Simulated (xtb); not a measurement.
# NO2F (nitryl fluoride) at GFN1-xTB

What is the vertical electron affinity of NO2F (nitryl fluoride) at GFN1-xTB? 

The results are computed with xtb 6.7.1.

4 further runs of the same task are left out: 1 that didn't finish, 3 set aside as unsound or not needed.

### Step 1. The system as given

NO2F has 4 atoms, charge 0, and is taken as a singlet. SMILES: `O=[N+]([O-])F`. Geometry: relaxed at GFN2-xTB.

Bond lengths: O1–N2 1.145 Å, N2–O3 1.145 Å. Angles: O1–N2–O3 140.2°. A long bond or contact: N2–F4 1.545 Å.

### Step 2. Energy and gradient at GFN1-xTB

File input.xyz:

```xyz
4
FNO2
O      0.18874     0.46595     1.11566
N      0.10971    -0.09824     0.12202
O      0.47552    -1.06417    -0.37303
F     -0.77397     0.69646    -0.86465
```

Run with:

```sh
$ xtb input.xyz --chrg 0 --uhf 0 --json --gfn 1 --grad > xtb.out
```

The log of the run:

```text
* xtb version 6.7.1
[...]
          :  # basis functions                  16          :
[...]
          :  # electrons                        24          :
[...]
          :  Hamiltonian                  GFN1-xTB          :
[...]
          :  net charge                          0          :
          :  unpaired electrons                  0          :
[...]
   *** convergence criteria satisfied after 8 iterations ***
[...]
         ::                     SUMMARY                     ::
         :::::::::::::::::::::::::::::::::::::::::::::::::::::
         :: total energy             -17.580759644236 Eh    ::
         :: gradient norm              0.058994459642 Eh/a0 ::
         :: HOMO-LUMO gap              5.234784352626 eV    ::
         ::.................................................::
         :: SCC energy               -17.650778831361 Eh    ::
         :: -> electrostatic           0.086318370387 Eh    ::
         :: repulsion energy           0.070564291268 Eh    ::
         :: dispersion energy         -0.000545104143 Eh    ::
         :: halogen bond corr.         0.000000000000 Eh    ::
         :: add. restraining           0.000000000000 Eh    ::
         :: total charge              -0.000000000000 e     ::
         :::::::::::::::::::::::::::::::::::::::::::::::::::::
[...]
        12        2.0000           -0.5665265             -15.4160 (HOMO)
        13                         -0.3741517             -10.1812 (LUMO)
[...]
     #   Z sym  total        # sym  WBO       # sym  WBO       # sym  WBO
 ---------------------------------------------------------------------------
     1   8      2.039 --     2      1.624     3      0.257     4      0.158
     2   7      3.915 --     1      1.624     3      1.624     4      0.667
     3   8      2.039 --     2      1.624     1      0.257     4      0.158
     4   9      0.984 --     2      0.667     3      0.158     1      0.158
 ---------------------------------------------------------------------------
[...]
          | TOTAL ENERGY              -17.580759644236 Eh   |
          | GRADIENT NORM               0.058994459642 Eh/α |
          | HOMO-LUMO GAP               5.234784352626 eV   |
           -------------------------------------------------
[...]
```

Standard error:

```text
normal termination of xtb
```

It took 0.018 s on 1 thread of Arm Neoverse V1, shared host.

### Step 3. The doublet anion: a single-point energy at GFN1-xTB

File struc.tmol:

```
$coord
      0.356666908762      0.880517887769      2.108291848200  o
      0.207321853133     -0.185646694483      0.230584381727  n
      0.898602566782     -2.010989850043     -0.704924536269  o
     -1.462591328677      1.316118656757     -1.633951693658  f
$end
```

Run with:

```sh
$ xtb struc.tmol -c -1 -u 1 --wbo --norestart --sp --gfn1 > out.txt
```

The log of the run:

```text
* xtb version 6.7.1
[...]
[WARNING] Please study the warnings concerning your input carefully
-1- prog_main_parseArguments: The use of '--gfn1' is discouraged, please use '--gfn 1' next time
########################################################################
[...]
          :  # basis functions                  16          :
[...]
          :  # electrons                        25          :
[...]
          :  Hamiltonian                  GFN1-xTB          :
[...]
          :  net charge                         -1          :
          :  unpaired electrons                  1          :
[...]
   *** convergence criteria satisfied after 8 iterations ***
[...]
         ::                     SUMMARY                     ::
         :::::::::::::::::::::::::::::::::::::::::::::::::::::
         :: total energy             -17.768202798532 Eh    ::
         :: gradient norm              0.284423543550 Eh/a0 ::
         :: HOMO-LUMO gap              1.629078791715 eV    ::
         ::.................................................::
         :: SCC energy               -17.838221985655 Eh    ::
         :: -> electrostatic           0.238461927346 Eh    ::
         :: repulsion energy           0.070564291266 Eh    ::
         :: dispersion energy         -0.000545104143 Eh    ::
         :: halogen bond corr.         0.000000000000 Eh    ::
         :: add. restraining           0.000000000000 Eh    ::
         :: total charge              -1.000000000000 e     ::
         :::::::::::::::::::::::::::::::::::::::::::::::::::::
[...]
        13        1.0000           -0.0000013              -0.0000 (HOMO)
        14                          0.0598662               1.6290 (LUMO)
[...]
     #   Z sym  total        # sym  WBO       # sym  WBO       # sym  WBO
 ---------------------------------------------------------------------------
     1   8      1.696 --     2      1.427     3      0.150     4      0.119
     2   7      3.405 --     1      1.427     3      1.427     4      0.551
     3   8      1.696 --     2      1.427     1      0.150     4      0.119
     4   9      0.789 --     2      0.551     3      0.119     1      0.119
 ---------------------------------------------------------------------------
[...]
          | TOTAL ENERGY              -17.768202798532 Eh   |
          | GRADIENT NORM               0.284423543550 Eh/α |
          | HOMO-LUMO GAP               1.629078791715 eV   |
           -------------------------------------------------
[...]
```

Standard error:

```text
normal termination of xtb
```

Run time: 0.022 s. Hardware: 1 thread of Arm Neoverse V1, shared host.

### Step 4. Summary of results

Level: GFN1-xTB.

| quantity | value |
| --- | --- |
| singlet NO2F: total energy | -17.58076 Eh |
| singlet NO2F: dipole moment | 0.64 D |
| singlet NO2F: HOMO energy | -15.42 eV |
| singlet NO2F: LUMO energy | -10.18 eV |
| singlet NO2F: HOMO–LUMO gap | 5.23 eV |
| singlet NO2F: dispersion energy | -1.43 kJ/mol |
| singlet NO2F: largest force on an atom | 2.275 eV/Å |
| doublet anion: total energy | -17.76820 Eh |
| doublet anion: HOMO energy (partly filled) | 0.00 eV |
| doublet anion: LUMO energy | 1.63 eV |
| doublet anion: dispersion energy | -1.43 kJ/mol |
| vertical electron affinity (to the doublet anion) | 5.101 eV |

**Reading.** At fixed nuclei the extra electron is bound by 5.10 eV (118 kcal/mol). The largest force (singlet NO2F) is 2.27 eV/Å: the shape isn't a stationary point for this species at this level. A minimal valence basis can't be trusted even for the sign of an electron affinity. No empirical shift is applied, and without it xTB methods put this difference several eV too high. Mulliken charges (doublet anion) run from -0.60 on O3 to +0.68 on N2.
